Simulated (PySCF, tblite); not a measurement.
# C3H2O: Lewis adducts, part 3 of 3

tblite 0.8.0 and PySCF 2.14.0. Atoms count from 0. The steps go on from the part before.

### 18 Harmonic vibrations (C₄H₅O−): PBE0-D3(BJ)/ma-def2-SVP

The job: settings as JSON, then the geometry in Å.

```
{"job": {"xc": "PBE0", "basis": "ma-def2-SVP", "d3": "d3bj", "grid": 2, "kind": "hessian"}, "charge": -1, "multiplicity": 1}
C      1.146159     1.146781     0.332938
C      0.341223     0.249095     0.136663
C     -0.706230    -0.802102    -0.149319
O     -1.621327    -0.418717    -1.022363
H      1.831561     1.958812     0.483399
H     -1.108917    -1.030513     0.896777
C      0.049555    -2.102549    -0.545455
H      0.796946    -2.418855     0.207542
H     -0.698058    -2.902056    -0.674687
H      0.553214    -1.948556    -1.514517
```

Log:

```text
coarse grid: 8536 points
cycle   1  E = -229.9046615538  dE =  5.006e-01  |g| = 9.241e-01  |ddm| = 3.996e+00
cycle   2  E = -224.9633621679  dE =  4.941e+00  |g| = 3.068e+00  |ddm| = 1.406e+03
cycle   3  E = -230.0128994700  dE = -5.050e+00  |g| = 5.770e-01  |ddm| = 1.406e+03
cycle   4  E = -230.0759200908  dE = -6.302e-02  |g| = 3.827e-01  |ddm| = 1.383e+00
cycle   5  E = -230.0954642429  dE = -1.954e-02  |g| = 2.417e-01  |ddm| = 2.217e+00
cycle   6  E = -230.1104216369  dE = -1.496e-02  |g| = 4.059e-02  |ddm| = 4.982e-01
cycle   7  E = -230.1108192458  dE = -3.976e-04  |g| = 6.292e-03  |ddm| = 1.731e-01
cycle   8  E = -230.1108276049  dE = -8.359e-06  |g| = 2.038e-03  |ddm| = 3.923e-02
final grid: 82904 points
cycle   9  E = -230.1521835792  dE = -7.492e-06  |g| = 9.769e-03  |ddm| = 1.348e-01
cycle  10  E = -230.1521330273  dE =  5.055e-05  |g| = 1.859e-02  |ddm| = 1.652e-01
cycle  11  E = -230.1522029140  dE = -6.989e-05  |g| = 1.409e-03  |ddm| = 1.352e-01
cycle  12  E = -230.1522034428  dE = -5.288e-07  |g| = 1.353e-04  |ddm| = 1.032e-02
cycle  13  E = -230.1522034448  dE = -2.041e-09  |g| = 9.581e-05  |ddm| = 7.895e-04
cycle  14  E = -230.1522034469  dE = -2.100e-09  |g| = 3.608e-05  |ddm| = 3.102e-04
cycle  15  E = -230.1522034472  dE = -3.249e-10  |g| = 8.235e-06  |ddm| = 1.188e-04
cycle  16  E = -230.1522034472  dE = -1.762e-11  |g| = 1.539e-06  |ddm| = 4.059e-05
converged SCF energy = -230.1522034472

mode    cm-1
  1     177.5
  2     219.9
  3     286.5
  4     400.3
  5     537.4
  6     570.6
  7     606.9
  8     612.1
  9     747.4
 10     878.1
 11    1021.8
 12    1071.2
 13    1245.4
 14    1282.4
 15    1318.2
 16    1321.9
 17    1430.4
 18    1452.7
 19    2146.4
 20    2579.9
 21    3001.3
 22    3103.7
 23    3131.2
 24    3477.1
ZPE 195.114  H(298)-E 212.466  G(298)-E 120.673 kJ/mol  S 307.88 J/(mol K)
```

It took 99 s on 1 thread of Intel Xeon 6975P-C, shared host; peak memory 1.6 GiB.

Zero-point energy 195.11 kJ/mol (xTB gave 187.74).

### 19 Single point (C₄H₅O−): wB97X-D3(BJ)/ma-def2-TZVP

Geometry: PBE0-D3(BJ)/ma-def2-SVP.

The job, as its differences from that of step 18:

```diff
@@ -1,2 +1,2 @@
-{"job": {"xc": "PBE0", "basis": "ma-def2-SVP", "d3": "d3bj", "grid": 2, "kind": "hessian"}, "charge": -1, "multiplicity": 1}
+{"job": {"kind": "sp", "xc": "wB97X", "basis": "ma-def2-TZVP", "d3": "d3bj", "grid": 2}, "charge": -1, "multiplicity": 1}
 C      1.146159     1.146781     0.332938
```

Log:

```text
coarse grid: 8536 points
cycle   1  E = -230.5592599623  dE =  6.181e-01  |g| = 9.771e-01  |ddm| = 2.749e+00
cycle   2  E = -228.0412002204  dE =  2.518e+00  |g| = 2.751e+00  |ddm| = 1.099e+04
cycle   3  E = -230.7176619613  dE = -2.676e+00  |g| = 4.062e-01  |ddm| = 1.099e+04
cycle   4  E = -230.7566962198  dE = -3.903e-02  |g| = 2.068e-01  |ddm| = 1.291e+00
cycle   5  E = -230.7653311950  dE = -8.635e-03  |g| = 6.785e-02  |ddm| = 7.866e-01
cycle   6  E = -230.7664362063  dE = -1.105e-03  |g| = 2.351e-02  |ddm| = 4.492e-01
cycle   7  E = -230.7665775242  dE = -1.413e-04  |g| = 5.695e-03  |ddm| = 3.033e-01
cycle   8  E = -230.7665894119  dE = -1.189e-05  |g| = 2.026e-03  |ddm| = 1.533e-01
cycle   9  E = -230.7665910562  dE = -1.644e-06  |g| = 6.274e-04  |ddm| = 5.691e-02
final grid: 82904 points
cycle  10  E = -230.7579554793  dE = -3.273e-05  |g| = 4.830e-03  |ddm| = 1.648e-01
cycle  11  E = -230.7579535413  dE =  1.938e-06  |g| = 5.938e-03  |ddm| = 4.554e-02
cycle  12  E = -230.7579593770  dE = -5.836e-06  |g| = 3.867e-04  |ddm| = 2.622e-02
cycle  13  E = -230.7579594189  dE = -4.194e-08  |g| = 1.519e-04  |ddm| = 3.041e-03
cycle  14  E = -230.7579594273  dE = -8.412e-09  |g| = 4.898e-05  |ddm| = 1.055e-03
converged SCF energy = -230.7579594273
```

Wall time 5.5 s (1 thread of Intel Xeon 6975P-C, shared host); peak memory 0.87 GiB.

### 20 Single point (CH₃−): wB97X-D3(BJ)/ma-def2-TZVP

Geometry: PBE0-D3(BJ)/ma-def2-SVP.

The job: settings as JSON, then the geometry in Å.

```
{"job": {"kind": "sp", "xc": "wB97X", "basis": "ma-def2-TZVP", "d3": "d3bj", "grid": 2}, "charge": -1, "multiplicity": 1}
C      0.132473    -0.101303     0.226832
H      0.872309    -0.010293    -0.598983
H     -0.683927    -0.781647    -0.101811
H     -0.300412     0.903247     0.428426
```

Log:

```text
coarse grid: 2952 points
cycle   1  E = -39.7944406716  dE = -1.743e-01  |g| = 4.683e-01  |ddm| = 1.137e+00
cycle   2  E = -39.8057913310  dE = -1.135e-02  |g| = 5.088e-01  |ddm| = 9.159e-01
cycle   3  E = -39.8779751186  dE = -7.218e-02  |g| = 2.677e-02  |ddm| = 4.285e-01
cycle   4  E = -39.8784150054  dE = -4.399e-04  |g| = 1.374e-02  |ddm| = 4.974e-02
cycle   5  E = -39.8785554010  dE = -1.404e-04  |g| = 3.271e-03  |ddm| = 4.025e-02
cycle   6  E = -39.8785743041  dE = -1.890e-05  |g| = 9.069e-04  |ddm| = 2.251e-02
cycle   7  E = -39.8785768418  dE = -2.538e-06  |g| = 2.816e-04  |ddm| = 1.104e-02
final grid: 27328 points
cycle   8  E = -39.8753804572  dE = -7.557e-06  |g| = 1.367e-03  |ddm| = 9.857e-03
cycle   9  E = -39.8753808548  dE = -3.976e-07  |g| = 1.324e-03  |ddm| = 2.845e-03
cycle  10  E = -39.8753813312  dE = -4.764e-07  |g| = 1.814e-04  |ddm| = 1.194e-03
cycle  11  E = -39.8753814189  dE = -8.769e-08  |g| = 9.112e-05  |ddm| = 1.413e-03
cycle  12  E = -39.8753814508  dE = -3.188e-08  |g| = 2.732e-05  |ddm| = 1.200e-03
cycle  13  E = -39.8753814538  dE = -3.038e-09  |g| = 9.149e-06  |ddm| = 3.764e-04
converged SCF energy = -39.8753814538
```


### 21 Single point (C4H5O−): wB97X-D3(BJ)/ma-def2-TZVP in dichloromethane

Geometry: PBE0-D3(BJ)/ma-def2-SVP.

The job: settings as JSON, then the geometry in Å.

```
{"job": {"kind": "sp", "xc": "wB97X", "basis": "ma-def2-TZVP", "d3": "d3bj", "grid": 2, "solvent": "dichloromethane"}, "charge": -1, "multiplicity": 1}
C      1.146159     1.146781     0.332938
C      0.341223     0.249095     0.136663
C     -0.706230    -0.802102    -0.149319
O     -1.621327    -0.418717    -1.022363
H      1.831561     1.958812     0.483399
H     -1.108917    -1.030513     0.896777
C      0.049555    -2.102549    -0.545455
H      0.796946    -2.418855     0.207542
H     -0.698058    -2.902056    -0.674687
H      0.553214    -1.948556    -1.514517
```

Log:

```text
final grid: 82904 points
cycle   1  E = -230.8523788484  dE = -4.081e-03  |g| = 5.995e-02  |ddm| = 2.388e+00
cycle   2  E = -230.8525313735  dE = -1.525e-04  |g| = 6.693e-02  |ddm| = 4.056e-01
cycle   3  E = -230.8534281734  dE = -8.968e-04  |g| = 6.959e-03  |ddm| = 1.708e-01
cycle   4  E = -230.8534662444  dE = -3.807e-05  |g| = 2.841e-03  |ddm| = 1.198e-01
cycle   5  E = -230.8534704488  dE = -4.204e-06  |g| = 1.028e-03  |ddm| = 2.895e-02
cycle   6  E = -230.8534708726  dE = -4.237e-07  |g| = 5.097e-04  |ddm| = 5.816e-03
cycle   7  E = -230.8534709956  dE = -1.230e-07  |g| = 1.257e-04  |ddm| = 3.334e-03
cycle   8  E = -230.8534710140  dE = -1.842e-08  |g| = 4.161e-05  |ddm| = 1.932e-03
cycle   9  E = -230.8534710157  dE = -1.721e-09  |g| = 1.839e-05  |ddm| = 3.231e-04
converged SCF energy = -230.8534710157
```

Wall time 5.6 s (1 thread of Intel Xeon 6975P-C, shared host); peak memory 0.98 GiB.

### 22 Single point (CH₃−): wB97X-D3(BJ)/ma-def2-TZVP in dichloromethane

Geometry: PBE0-D3(BJ)/ma-def2-SVP.

The job: settings as JSON, then the geometry in Å.

```
{"job": {"kind": "sp", "xc": "wB97X", "basis": "ma-def2-TZVP", "d3": "d3bj", "grid": 2, "solvent": "dichloromethane"}, "charge": -1, "multiplicity": 1}
C      0.132473    -0.101303     0.226832
H      0.872309    -0.010293    -0.598983
H     -0.683927    -0.781647    -0.101811
H     -0.300412     0.903247     0.428426
```

Log:

```text
final grid: 27328 points
cycle   1  E = -39.9758235783  dE = -4.278e-03  |g| = 4.648e-02  |ddm| = 3.141e-01
cycle   2  E = -39.9765086307  dE = -6.851e-04  |g| = 3.417e-02  |ddm| = 1.233e-01
cycle   3  E = -39.9768878694  dE = -3.792e-04  |g| = 7.286e-03  |ddm| = 3.562e-02
cycle   4  E = -39.9769640718  dE = -7.620e-05  |g| = 1.414e-03  |ddm| = 4.910e-02
cycle   5  E = -39.9769697057  dE = -5.634e-06  |g| = 5.692e-04  |ddm| = 8.139e-03
cycle   6  E = -39.9769706710  dE = -9.652e-07  |g| = 1.324e-04  |ddm| = 4.193e-03
cycle   7  E = -39.9769707165  dE = -4.557e-08  |g| = 4.849e-05  |ddm| = 9.123e-04
cycle   8  E = -39.9769707205  dE = -3.977e-09  |g| = 4.683e-06  |ddm| = 3.248e-04
converged SCF energy = -39.9769707205
```


### 23 Lewis adducts: wB97X-D3(BJ)/ma-def2-TZVP

This step combines the energies above: geometries from PBE0-D3(BJ)/ma-def2-SVP, zero-point and thermal terms from PBE0-D3(BJ)/ma-def2-SVP.

The job: settings as JSON, then the geometry in Å.

```
{"job": {"kind": "la", "atoms": [2], "partners": ["H-", "CH3-"], "geom": {"xc": "PBE0", "basis": "ma-def2-SVP", "d3": "d3bj", "grid": 1}, "hess": 1, "level": {"xc": "wB97X", "basis": "ma-def2-TZVP", "d3": "d3bj", "solvents": ["dichloromethane"]}}, "charge": 0, "multiplicity": 1}
C      1.212846     0.897242     0.450195
C      0.258395     0.202616     0.169606
C     -0.877717    -0.646856    -0.121785
O     -1.425409    -0.698158    -1.194193
H      2.059106     1.518299     0.686337
H     -1.221341    -1.269171     0.738431
```

Output (the driver's rows laid out field by field):

```text
Lewis adducts, wB97X-D3(BJ)/ma-def2-TZVP // PBE0-D3(BJ)/ma-def2-SVP

row 1
  formula                 C3H3O
  charge                  -1
  multiplicity            1
  smiles                  C#CC[O-]
  kept                    yes
  pieces                  1
  point_group             Cs
  partner                 H-
  start_atom              2
  bound_to                2 C 1.143
  nearest                 2 C 1.143
  parent_bonds_kept       yes
  electronic              208.39
  enthalpy                192.13
  free_energy             161.18
  solution                dichloromethane 136.05
  partner_charge          0.032

row 2
  formula                 C4H5O
  charge                  -1
  multiplicity            1
  smiles                  C#C[C@H](C)[O-]
  kept                    yes
  pieces                  1
  point_group             C1
  partner                 CH3-
  start_atom              2
  bound_to                2 C 1.555
  nearest                 2 C 1.555
  parent_bonds_kept       yes
  electronic              268.77
  enthalpy                254.13
  free_energy             206.53
  solution                dichloromethane 217.94
  partner_charge          -0.104
```

Wall time 3.6 min (1 thread of Intel Xeon 6975P-C, shared host).

Some single points behind these values are not shown above.

Energy given off on binding (kJ/mol, gas phase, 298 K for the thermal columns):

```csv
partner,nearest atom,electronic,enthalpy,free energy
H-,"C2, 1.14 Å",208.4,192.1,161.2
CH3-,"C2, 1.55 Å",268.8,254.1,206.5
```

Enthalpies in a continuum (kJ/mol, same sign): dichloromethane: H- 136.1, CH3- 217.9.

### 24 Results

The summary covers parts 1 to 3.

```
                                                quantity                  value
               strongest single infrared mode (GFN2-xTB)  1754 cm⁻¹, 276 km/mol
                            zero-point energy (GFN2-xTB)          22.5 kcal/mol
                                             point group                     Cs
                    rotational constants (main isotopes)  68.09, 4.81, 4.49 GHz
                   surface potential, least and greatest     -1.44 V and 2.16 V
  binding enthalpy (−ΔH), H- (wB97X-D3(BJ)/ma-def2-TZVP)           192.1 kJ/mol
binding enthalpy (−ΔH), CH3- (wB97X-D3(BJ)/ma-def2-TZVP)           254.1 kJ/mol
```

**Reading.** No mode is imaginary among the 12: a minimum at this level. The strongest single mode, at 1754 cm⁻¹, moves mainly C2 and O3. Unscaled tight-binding wavenumbers are off by several per cent, some by more. Its intensities can rank the bands wrongly. Over 3 steps the energy fell by 0.035 eV; of the close pairs, C0–H4 changed most, 1.051 to 1.076 Å (PBE0/ma-def2-SVP). At wB97X-D3(BJ)/ma-def2-TZVP the binding enthalpy (−ΔH) runs from 192.1 kJ/mol (H-) to 254.1 kJ/mol (CH3-).
